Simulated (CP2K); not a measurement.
# PDG run of doublet [C6H4]−

Aim: a single-point energy of doublet [C6H4]−. 

Program for the calculation: CP2K 2026.2.

5 further runs of the same task are left out: 1 that didn't finish, 4 set aside as unsound or not needed.

## (1) The structure to begin with

The species is [C6H4]− (10 atoms), meant as a doublet with charge -1. As SMILES of the parent species, `c1ccccc#1`. Geometry: relaxed at GFN2-xTB. That shape belongs to the parent species and isn't relaxed for this state.

Bond lengths: C1–C2 1.360 Å, C2–C3 1.406 Å, C3–C4 1.391 Å, C4–C5 1.406 Å, C1–C6 1.269 Å, C5–C6 1.360 Å, C2–H7 1.077 Å, C3–H8 1.080 Å, C4–H9 1.080 Å, C5–H10 1.077 Å. Some angles: C1–C2–C3 108.9°, C2–C1–C6 127.9°, C2–C3–C4 123.3°, C3–C4–C5 123.3°, C4–C5–C6 109.0°, C1–C6–C5 127.6°, C1–C2–H7 127.8°, C3–C2–H7 123.3°, C2–C3–H8 117.9°, C4–C3–H8 118.8°. A long bond or contact: C1–C4 2.613 Å.

## (2) A single-point energy at PDG

calc.inp reads:

```
&FORCE_EVAL
  METHOD QUICKSTEP
  &DFT
    CHARGE -1
    MULTIPLICITY 2
    LSD T
    &QS
      METHOD PDG
      EPS_DEFAULT 1.0E-10
      &SE
        &COULOMB
          CUTOFF [angstrom] 50
          RC_RANGE [angstrom] 0
        &END COULOMB
        &EXCHANGE
          CUTOFF [angstrom] 50
          RC_RANGE [angstrom] 0
        &END EXCHANGE
      &END SE
    &END QS
    &POISSON
      PERIODIC NONE
      POISSON_SOLVER ANALYTIC
    &END POISSON
    &SCF
      SCF_GUESS ATOMIC
      EPS_SCF 1.0E-07
      MAX_SCF 150
      ADDED_MOS 4
      &DIAGONALIZATION
        ALGORITHM STANDARD
      &END DIAGONALIZATION
      &MIXING
        METHOD DIRECT_P_MIXING
        ALPHA 0.4
      &END MIXING
    &END SCF
    &PRINT
      &MOMENTS
        PERIODIC F
        REFERENCE COM
        MAX_MOMENT 1
      &END MOMENTS
      &MO ON
        ENERGIES T
        OCCUPATION_NUMBERS T
        NDIGITS 6
        &EACH
          QS_SCF 0
        &END EACH
        ADD_LAST NUMERIC
      &END MO
      &HIRSHFELD OFF
      &END HIRSHFELD
    &END PRINT
  &END DFT
  &SUBSYS
    &CELL
      ABC 16.6 20.9 19.5
      PERIODIC NONE
    &END CELL
    &COORD
      C      0.235180    -0.243620    -1.610280
      C      0.191370    -1.312250    -0.770600
      C     -0.017860    -0.851320     0.541420
      C     -0.150920     0.495150     0.865930
      C     -0.089230     1.528310    -0.085640
      C      0.114230     0.985330    -1.316300
      H      0.294450    -2.354790    -1.021630
      H     -0.075810    -1.585560     1.331650
      H     -0.309350     0.768030     1.899000
      H     -0.192070     2.570720     0.166440
    &END COORD
    &TOPOLOGY
      &CENTER_COORDINATES
      &END CENTER_COORDINATES
    &END TOPOLOGY
  &END SUBSYS
&END FORCE_EVAL

&GLOBAL
  PROJECT_NAME calc
  RUN_TYPE ENERGY
  PRINT_LEVEL MEDIUM
&END GLOBAL
```

On the command line:

```sh
OMP_NUM_THREADS=1 cp2k.psmp calc.inp > calc.out
```

What it wrote:

```text
CP2K| version string:                                       CP2K version 2026.2
 CP2K| Input file name                                                  calc.inp

 GLOBAL| Basis set file name                                           BASIS_SET
 GLOBAL| Potential file name                                           POTENTIAL
 GLOBAL| Coordinate file name                                      __STD_INPUT__
 GLOBAL| Method name                                                        CP2K
 GLOBAL| Project name                                                       calc
 GLOBAL| Run type                                                         ENERGY
 GLOBAL| FFT library                                                       FFTW3
 GLOBAL| Diagonalization library                                       ScaLAPACK
 GLOBAL| Global print level                                               MEDIUM
 GLOBAL| Total number of message passing processes                             1
 GLOBAL| Number of threads for this process                                    1
 GLOBAL| CPU model name                                                  UNKNOWN

 CELL| Volume [angstrom^3]:                                          6765.330000
 CELL| Vector a [angstrom]:      16.600     0.000     0.000   |a| =    16.600000
 CELL| Vector b [angstrom]:       0.000    20.900     0.000   |b| =    20.900000
 CELL| Vector c [angstrom]:       0.000     0.000    19.500   |c| =    19.500000
 CELL| Angle (b,c), alpha [degree]:                                    90.000000
 CELL| Angle (a,c), beta  [degree]:                                    90.000000
 CELL| Angle (a,b), gamma [degree]:                                    90.000000
 CELL| Numerically orthorhombic:                                             YES
 CELL| Periodicity                                                          NONE

 GENERATE|  Preliminary Number of Bonds generated:                             0
 GENERATE|  Achieved consistency in connectivity generation.

                                   2008 - 2015

 SEMIEMPIRICAL|                             Coulomb Integral cutoff/taper values
 SEMIEMPIRICAL| Cutoff [a.u.]                                             94.486
 SEMIEMPIRICAL| Taper  [a.u.]                                             94.486
 SEMIEMPIRICAL| Range  [a.u.]                                              0.000

 SEMIEMPIRICAL|                            Exchange Integral cutoff/taper values
 SEMIEMPIRICAL| Cutoff [a.u.]                                             94.486
 SEMIEMPIRICAL| Taper  [a.u.]                                             94.486
 SEMIEMPIRICAL| Range  [a.u.]                                              0.000

 ATOMIC KIND INFORMATION

  1. Atomic kind: C                                     Number of atoms:       6

     Orbital Basis Set                                             Carbon_STO-6G

       Number of orbital shell sets:                                           2
       Number of orbital shells:                                               2
       Number of primitive Cartesian functions:                               12
       Number of Cartesian basis functions:                                    4
       Number of spherical basis functions:                                    4
       Norm type:                                                              2

     AE Potential information for                                         Carbon
       Gaussian exponent of the core charge distribution:               3.373250
       Electronic configuration (s p d ...):                       2   2   0   0

  2. Atomic kind: H                                     Number of atoms:       4

     Orbital Basis Set                                           Hydrogen_STO-6G

       Number of orbital shell sets:                                           1
       Number of orbital shells:                                               1
       Number of primitive Cartesian functions:                                6
       Number of Cartesian basis functions:                                    1
       Number of spherical basis functions:                                    1
       Norm type:                                                              2

     AE Potential information for                                       Hydrogen
       Gaussian exponent of the core charge distribution:              12.500000
       Electronic configuration (s p d ...):                       1   0   0   0

 MOLECULE KIND INFORMATION

 All atoms are their own molecule, skipping detailed information

 TOTAL NUMBERS AND MAXIMUM NUMBERS

  Total number of            - Atomic kinds:                                   2
                             - Atoms:                                         10
                             - Shell sets:                                    16
                             - Shells:                                        16
                             - Primitive Cartesian functions:                 96
                             - Cartesian basis functions:                     28
                             - Spherical basis functions:                     28

  Maximum angular momentum of the orbital basis functions:                     1

 MODULE QUICKSTEP: ATOMIC COORDINATES IN ANGSTROM

   Atom Kind Element         X             Y             Z       Z(eff)     Mass
      1    1 C     6      8.542630     10.098415      7.995360   4.0000  12.0107
      2    1 C     6      8.498820      9.029785      8.835040   4.0000  12.0107
      3    1 C     6      8.289590      9.490715     10.147060   4.0000  12.0107
      4    1 C     6      8.156530     10.837185     10.471570   4.0000  12.0107
      5    1 C     6      8.218220     11.870345      9.520000   4.0000  12.0107
      6    1 C     6      8.421680     11.327365      8.289340   4.0000  12.0107
      7    2 H     1      8.601900      7.987245      8.584010   1.0000   1.0079
      8    2 H     1      8.231640      8.756475     10.937290   1.0000   1.0079
      9    2 H     1      7.998100     11.110065     11.504640   1.0000   1.0079
     10    2 H     1      8.115380     12.912755      9.772080   1.0000   1.0079

 SCF PARAMETERS         Density guess:                                    ATOMIC
                        --------------------------------------------------------
                        max_scf:                                             150
                        max_scf_history:                                       0
                        max_diis:                                              4
                        --------------------------------------------------------
                        eps_scf:                                        1.00E-07
                        eps_scf_history:                                0.00E+00
                        eps_diis:                                       1.00E-01
                        eps_eigval:                                     1.00E-05
                        --------------------------------------------------------
                        level_shift [a.u.]:                             0.000000
                        added MOs                                         4    4
                        --------------------------------------------------------
                        Mixing method:                           DIRECT_P_MIXING
                        --------------------------------------------------------
                        No outer SCF

 PW_GRID| Information for grid number                                          1
 PW_GRID| Cutoff [a.u.]                                                      1.0
 PW_GRID| spherical cutoff:                                                   NO
 PW_GRID|   Bounds   1             -7       7                Points:          15
 PW_GRID|   Bounds   2             -9       8                Points:          18
 PW_GRID|   Bounds   3             -9       8                Points:          18
 PW_GRID| Volume element (a.u.^3)   9.394         Volume (a.u.^3)     45654.7104
 PW_GRID| Grid span                                                    FULLSPACE

 POISSON| Solver                                                        ANALYTIC
 POISSON| Periodicity                                                       NONE

 Extrapolation method: initial_guess

 Spin 1

 Number of electrons:                                                         15
 Number of occupied orbitals:                                                 15
 Number of molecular orbitals:                                                19

 Spin 2

 Number of electrons:                                                         14
 Number of occupied orbitals:                                                 14
 Number of molecular orbitals:                                                18

 Number of orbital functions:                                                 28
 Number of independent orbital functions:                                     28

 SCF WAVEFUNCTION OPTIMIZATION

  Step     Update method      Time    Convergence         Total energy    Change
  ------------------------------------------------------------------------------
     1 P_Mix/Diag. 0.40E+00    0.0     0.36646614       -20.1137425986 -2.01E+01
     2 P_Mix/Diag. 0.40E+00    0.0     0.22943732       -22.9208370294 -2.81E+00
     3 P_Mix/Diag. 0.40E+00    0.0     0.14211240       -25.0119252581 -2.09E+00
     4 P_Mix/Diag. 0.40E+00    0.0     0.08856651       -26.4184796929 -1.41E+00
     5 DIIS/Diag.  0.40E-02    0.0     0.07058056       -27.3189898598 -9.01E-01
     6 DIIS/Diag.  0.14E-02    0.0     0.01738924       -28.7576939851 -1.44E+00
     7 DIIS/Diag.  0.37E-02    0.0     0.00677567       -28.7569106202  7.83E-04
     8 DIIS/Diag.  0.31E-02    0.0     0.03813922       -28.7572157937 -3.05E-04
     9 DIIS/Diag.  0.38E-02    0.0     0.01743386       -28.7569400180  2.76E-04
    10 DIIS/Diag.  0.19E-03    0.0     0.00065158       -28.7579227692 -9.83E-04
    11 DIIS/Diag.  0.13E-03    0.0     0.00102634       -28.7579247847 -2.02E-06
    12 DIIS/Diag.  0.45E-04    0.0     0.00051673       -28.7579263449 -1.56E-06
    13 DIIS/Diag.  0.24E-04    0.0     0.00018984       -28.7579266066 -2.62E-07
    14 DIIS/Diag.  0.13E-04    0.0     0.00009204       -28.7579266438 -3.72E-08
    15 DIIS/Diag.  0.73E-05    0.0     0.00005424       -28.7579266533 -9.49E-09
    16 DIIS/Diag.  0.52E-05    0.0     0.00004916       -28.7579266575 -4.25E-09
    17 DIIS/Diag.  0.47E-05    0.0     0.00014744       -28.7579266613 -3.79E-09
    18 DIIS/Diag.  0.45E-05    0.0     0.00014093       -28.7579266713 -1.00E-08
    19 DIIS/Diag.  0.34E-05    0.0     0.00020397       -28.7579266782 -6.90E-09
    20 DIIS/Diag.  0.76E-06    0.0     0.00002196       -28.7579266827 -4.51E-09
    21 DIIS/Diag.  0.52E-06    0.0     0.00000300       -28.7579266828 -1.14E-10
    22 DIIS/Diag.  0.39E-06    0.0     0.00000368       -28.7579266829 -1.69E-11
    23 DIIS/Diag.  0.24E-06    0.0     0.00000400       -28.7579266829 -1.11E-11
    24 DIIS/Diag.  0.20E-06    0.0     0.00000168       -28.7579266829 -5.19E-12
    25 DIIS/Diag.  0.16E-06    0.0     0.00000094       -28.7579266829 -1.28E-13
    26 DIIS/Diag.  0.13E-06    0.0     0.00000079       -28.7579266829 -1.53E-12
    27 DIIS/Diag.  0.15E-06    0.0     0.00000064       -28.7579266829  8.24E-13
    28 DIIS/Diag.  0.14E-06    0.0     0.00000030       -28.7579266829 -1.02E-12
    29 DIIS/Diag.  0.12E-06    0.0     0.00000022       -28.7579266829 -1.56E-13
    30 DIIS/Diag.  0.12E-06    0.0     0.00000010       -28.7579266829 -4.41E-13

  *** SCF run converged in    30 steps ***

  Core-core repulsion energy [eV]:                           2091.51020730626669
  Core Hamiltonian energy [eV]:                             -1212.03883122285470
  Two-electron integral energy [eV]:                        -3324.02871593997361
  Electronic energy [eV]:                                   -2874.05318919284173

  Total energy [eV]:                                         -782.54298188657503

  Atomic reference energy [eV]:                               786.55208863831899
  Heat of formation [kcal/mol]:                                92.45220533675118

 MO| ALPHA EIGENVALUES AND OCCUPATION NUMBERS
 MO|
 MO|  Index      Eigenvalue [a.u.]        Eigenvalue [eV]             Occupation
 MO|      1              -1.271548             -34.600576               1.000000
 MO|      2              -0.915679             -24.916904               1.000000
 MO|      3              -0.854118             -23.241741               1.000000
 MO|      4              -0.610811             -16.621011               1.000000
 MO|      5              -0.560981             -15.265060               1.000000
 MO|      6              -0.457746             -12.455907               1.000000
 MO|      7              -0.394498             -10.734838               1.000000
 MO|      8              -0.387469             -10.543573               1.000000
 MO|      9              -0.315111              -8.574612               1.000000
 MO|     10              -0.303632              -8.262256               1.000000
 MO|     11              -0.297223              -8.087840               1.000000
 MO|     12              -0.167266              -4.551544               1.000000
 MO|     13              -0.163628              -4.452547               1.000000
 MO|     14              -0.159904              -4.351199               1.000000
 MO|     15              -0.086874              -2.363956               1.000000
 MO|     16               0.209491               5.700542               0.000000
 MO|     17               0.223522               6.082332               0.000000
 MO|     18               0.292884               7.969770               0.000000
 MO|     19               0.308450               8.393360               0.000000
 MO| Sum:                                                              15.000000
 MO| E(Fermi):           -0.086874 a.u.         -2.363956 eV
 MO| Band gap:            0.296365 a.u.          8.064499 eV

 MO| BETA EIGENVALUES AND OCCUPATION NUMBERS
 MO|
 MO|  Index      Eigenvalue [a.u.]        Eigenvalue [eV]             Occupation
 MO|      1              -1.266345             -34.459001               1.000000
 MO|      2              -0.911128             -24.793063               1.000000
 MO|      3              -0.843568             -22.954658               1.000000
 MO|      4              -0.605662             -16.480891               1.000000
 MO|      5              -0.550881             -14.990240               1.000000
 MO|      6              -0.447867             -12.187081               1.000000
 MO|      7              -0.388848             -10.581092               1.000000
 MO|      8              -0.383373             -10.432110               1.000000
 MO|      9              -0.305694              -8.318358               1.000000
 MO|     10              -0.298857              -8.132313               1.000000
 MO|     11              -0.291768              -7.939411               1.000000
 MO|     12              -0.158311              -4.307867               1.000000
 MO|     13              -0.151085              -4.111240               1.000000
 MO|     14              -0.100385              -2.731614               1.000000
 MO|     15               0.216377               5.887913               0.000000
 MO|     16               0.227103               6.179783               0.000000
 MO|     17               0.239210               6.509246               0.000000
 MO|     18               0.294861               8.023571               0.000000
 MO| Sum:                                                              14.000000
 MO| E(Fermi):           -0.100385 a.u.         -2.731614 eV
 MO| Band gap:            0.316762 a.u.          8.619527 eV

 POPULATION ANALYSIS

 # Atom  Element  Kind  Atomic population (alpha,beta)   Net charge  Spin moment
      1     C        1           2.402178     1.945008    -0.347187     0.457170
      2     C        1           2.091250     2.037553    -0.128803     0.053698
      3     C        1           2.118256     2.122413    -0.240669    -0.004157
      4     C        1           2.114764     2.125673    -0.240437    -0.010909
      5     C        1           2.094775     2.033794    -0.128569     0.060982
      6     C        1           2.396379     1.952682    -0.349061     0.443698
      7     H        2           0.435904     0.444420     0.119676    -0.008516
      8     H        2           0.455245     0.446908     0.097847     0.008338
      9     H        2           0.455400     0.446749     0.097851     0.008651
     10     H        2           0.435847     0.444802     0.119351    -0.008954
 # Total charge and spin        15.000000    14.000000    -1.000000

 SE_DIPOLE| Dipole type                                             non-periodic
 SE_DIPOLE| Moment [a.u.]           0.22551036       0.48638347      -1.89511117
 SE_DIPOLE| Moment [Debye]          0.57319012       1.23626335      -4.81689167
 SE_DIPOLE| Derivative [a.u.]       0.00000000       0.00000000       0.00000000

 ENERGY| Total FORCE_EVAL ( QS ) energy [hartree]            -28.757926682880907

 MEMORY| Estimated peak process memory [MiB]                                 138

 -------------------------------------------------------------------------------
 ----                             MULTIGRID INFO                            ----
 -------------------------------------------------------------------------------
 total grid count     :           342              cutoff [a.u.]            1.00

 -------------------------------------------------------------------------------
 -                                                                             -
 -                                T I M I N G                                  -
 -                                                                             -
 -------------------------------------------------------------------------------
 SUBROUTINE                       CALLS  ASD         SELF TIME        TOTAL TIME
                                MAXIMUM       AVERAGE  MAXIMUM  AVERAGE  MAXIMUM
 CP2K                                 1  1.0    0.002    0.002    0.069    0.069
 qs_energies                          1  2.0    0.000    0.000    0.063    0.063
 scf_env_do_scf                       1  3.0    0.000    0.000    0.062    0.062
 scf_env_do_scf_inner_loop           30  4.0    0.001    0.001    0.061    0.061
 qs_scf_new_mos                      30  5.0    0.000    0.000    0.045    0.045
 calculate_dm_sparse                 60  6.0    0.000    0.000    0.027    0.027
 cp_dbcsr_plus_fm_fm_t               60  7.0    0.000    0.000    0.026    0.026
 dbcsr_multiply_generic              60  8.0    0.001    0.001    0.020    0.020
 qs_ks_update_qs_env                 30  5.0    0.000    0.000    0.013    0.013
 rebuild_ks_matrix                   30  6.0    0.000    0.000    0.012    0.012
 build_se_fock_matrix                30  7.0    0.000    0.000    0.012    0.012
 make_m2s                           120  9.0    0.001    0.001    0.010    0.010
 build_fock_matrix_coulomb           30  8.0    0.002    0.002    0.010    0.010
 eigensolver_simple                  60  6.0    0.002    0.002    0.006    0.006
 dbcsr_complete_redistribute        180  8.3    0.003    0.003    0.006    0.006
 -------------------------------------------------------------------------------

 -------------------------------------------------------------------------------
```

It took 0.26 s on 1 thread of Arm Neoverse V2, shared host.

## (3) Summary of results

Level: PDG.

```
                                                  quantity          value
                                              total energy   -28.75793 Eh
HOMO energy (Hartree–Fock orbitals) (highest over α and β)       -2.36 eV
 LUMO energy (Hartree–Fock orbitals) (lowest over α and β)        5.70 eV
                                         heat of formation  92.5 kcal/mol
```
